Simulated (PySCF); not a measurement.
Calculation: B3LYP-D3(BJ)/def2-TZVP (PySCF). Isolated molecules, 0 K electronic values unless said otherwise. 

Reference species (SMILES): `[CH2]CC[CH2]` (neutral, multiplicity 3).

- dipole moment = 0.00 D
- highest occupied spin orbital = -5.62 eV

Changed species: `[CH2]C[CH2]` (multiplicity 3; the reference has multiplicity 3).

### Question
What does the change do to the dipole moment and highest occupied spin orbital?

### Answer
the dipole moment rises by 0.21 D, to 0.21 D; the highest occupied spin orbital drops by 0.07 eV, to -5.69 eV.
